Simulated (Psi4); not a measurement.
# r2SCAN/def2-TZVP (sweep point 5) run of C2H2O (SMILES C=C=O)

What is the vertical ionisation energy of C2H2O at r2SCAN/def2-TZVP (sweep point 5)? 

The calculation is run with Psi4 1.11.

4 further runs of the same task are left out: 4 set aside as unsound or not needed.

**1. The system as given**

C2H2O: 5 atoms, total charge 0, spin state singlet. As SMILES, `C=C=O`. The shape is that of a PBE0-D4/def2-TZVP optimisation.

Bond lengths: C1–C2 1.307 Å, C2–O3 1.156 Å, C1–H4 1.080 Å, C1–H5 1.080 Å. Angles: C1–C2–O3 180.0°, C2–C1–H4 119.5°, C2–C1–H5 119.5°, H4–C1–H5 121.1°.

**2. A single-point energy at r2SCAN/def2-TZVP (sweep point 5)**

Contents of c2h2o.in:

```
memory 1600 mb

molecule system {
  0 1
  C     -0.68370291     0.52723359    -0.51154886
  C      1.01157039    -0.81220429     0.68502572
  O      2.51144602    -1.99744051     1.74365030
  H     -2.27541923    -0.41063749    -1.37779932
  H     -0.46959694     2.55377588    -0.61756250
  units bohr
  symmetry c1
}

set globals {
  puream true
  scf_type pk
  dft_radial_points 75
  dft_spherical_points 302
}

energy("r2scan/def2-TZVP")
```

Started as:

```console
$ psi4 -n 1 c2h2o.in c2h2o.out
```

c2h2o.out:

```text
[...]
  Running in c1 symmetry.
[...]
  Nuclear repulsion =   58.789494032139807
[...]
  Multiplicity = 1
[...]
  Nalpha       = 11
  Nbeta        = 11
[...]
    Number of basis functions: 105
[...]
   @RKS iter   1:  -152.31683963826723   -2.48036e-01   7.30302e-03 DIIS/ADIIS
[...]
   @RKS iter   9:  -152.58215077580658   -1.29654e-08   1.51813e-07 DIIS
[...]
    Orbital Energies [Eh]
    ---------------------
    Doubly Occupied:
       1A    -19.019272     2A    -10.155173     3A    -10.042748
       4A     -1.087382     5A     -0.747575     6A     -0.510431
       7A     -0.460917     8A     -0.457202     9A     -0.423193
      10A     -0.382324    11A     -0.224248
[...]
  @RKS Final Energy:  -152.58215077580658
   => Energetics <=
    Nuclear Repulsion Energy =             58.7894940321398067
    One-Electron Energy =                -322.6669543318918727
    Two-Electron Energy =                 131.3492555517411233
    DFT Exchange-Correlation Energy =     -20.0539460277956643
    Empirical Dispersion Energy =           0.0000000000000000
    VV10 Nonlocal Energy =                  0.0000000000000000
    Total Energy =                       -152.5821507758065820
[...]
 Multipole Moments:
 ------------------------------------------------------------------------------------
     Multipole            Electronic (a.u.)      Nuclear  (a.u.)        Total (a.u.)
 ------------------------------------------------------------------------------------
 L = 1.  Multiply by 2.5417464519 to convert [e a0] to [Debye]
 Dipole X            :          1.9537109           -2.3341817           -0.3804709
 Dipole Y            :         -1.5437512            1.8444125            0.3006613
 Dipole Z            :          1.3789607           -1.6474784           -0.2685177
 Magnitude           :                                                    0.5543077
[...]
```

Wall time 12 s (1 thread of Intel Xeon Platinum 8488C (Sapphire Rapids), shared host); peak memory 0.62 GiB.

**3. The doublet cation at the same level**

Contents of job.in:

```
memory 1600 MB

molecule geom {
  1 2
  C     -0.68370291     0.52723359    -0.51154886
  C      1.01157039    -0.81220429     0.68502572
  O      2.51144602    -1.99744051     1.74365030
  H     -2.27541923    -0.41063749    -1.37779932
  H     -0.46959694     2.55377588    -0.61756250
  units bohr
  symmetry c1
}

set basis def2-TZVP
set reference uks
set puream true
set scf_type pk
set dft_radial_points 75
set dft_spherical_points 302
set maxiter 150

result, w = energy('r2scan', return_wfn=True)
```

Started as:

```console
$ psi4 job.in job.out -n 1
```

job.out:

```text
[...]
  Running in c1 symmetry.
[...]
  Nuclear repulsion =   58.789494032139807
[...]
  Multiplicity = 2
[...]
  Nalpha       = 11
  Nbeta        = 10
[...]
    Number of basis functions: 105
[...]
   @UKS iter   1:  -152.13531816277128   -6.65150e-02   4.43322e-03 DIIS/ADIIS
[...]
   @UKS iter  10:  -152.22877331146876   -4.81957e-08   4.17619e-07 DIIS
[...]
   @S^2 Observed:                7.613230641E-01
[...]
    Orbital Energies [Eh]
    ---------------------
    Alpha Occupied:
       1A    -19.359809     2A    -10.479992     3A    -10.401509
       4A     -1.405147     5A     -1.095321     6A     -0.817826
       7A     -0.766623     8A     -0.766605     9A     -0.746558
      10A     -0.684005    11A     -0.580015
    Alpha Virtual:
      12A     -0.361389    13A     -0.289069    14A     -0.186894
      15A     -0.105623    16A     -0.072606    17A     -0.050498
      18A     -0.006532    19A      0.013726    20A      0.035499
      21A      0.064562    22A      0.083858    23A      0.172416
      24A      0.193440    25A      0.218229    26A      0.248629
[...]
  @UKS Final Energy:  -152.22877331146876
   => Energetics <=
    Nuclear Repulsion Energy =             58.7894940321398067
    One-Electron Energy =                -315.7010730060133596
    Two-Electron Energy =                 124.4162050059290294
    DFT Exchange-Correlation Energy =     -19.7333993435242689
    Empirical Dispersion Energy =           0.0000000000000000
    VV10 Nonlocal Energy =                  0.0000000000000000
    Total Energy =                       -152.2287733114687569
[...]
 Multipole Moments:
 ------------------------------------------------------------------------------------
     Multipole            Electronic (a.u.)      Nuclear  (a.u.)        Total (a.u.)
 ------------------------------------------------------------------------------------
 L = 1.  Multiply by 2.5417464519 to convert [e a0] to [Debye]
 Dipole X            :          1.2967513           -2.3341817           -1.0374304
 Dipole Y            :         -1.0246241            1.8444125            0.8197884
 Dipole Z            :          0.9152558           -1.6474784           -0.7322226
 Magnitude           :                                                    1.5114446
[...]
```

Run time: 18 s. Hardware: 1 thread of Intel Xeon Platinum 8488C (Sapphire Rapids), shared host; peak memory 0.62 GiB.

**4. Summary of results**

At r2SCAN/def2-TZVP (sweep point 5):

| quantity | value |
| --- | --- |
| singlet C2H2O: total energy | -152.58215 Eh |
| singlet C2H2O: dipole moment | 1.41 D |
| singlet C2H2O: HOMO energy | -6.10 eV |
| singlet C2H2O: LUMO energy | -1.79 eV |
| singlet C2H2O: HOMO–LUMO gap | 4.32 eV |
| doublet cation: total energy | -152.22877 Eh |
| doublet cation: HOMO energy (highest over α and β) | -15.78 eV |
| doublet cation: LUMO energy (lowest over α and β) | -13.08 eV |
| doublet cation: ⟨S²⟩ | 0.761 |
| vertical ionisation energy (to the doublet cation) | 9.616 eV |

Removing an electron at fixed nuclei costs 9.62 eV (222 kcal/mol). −ε(HOMO) before ionisation, 6.10 eV, is 3.51 eV below this ionisation energy.
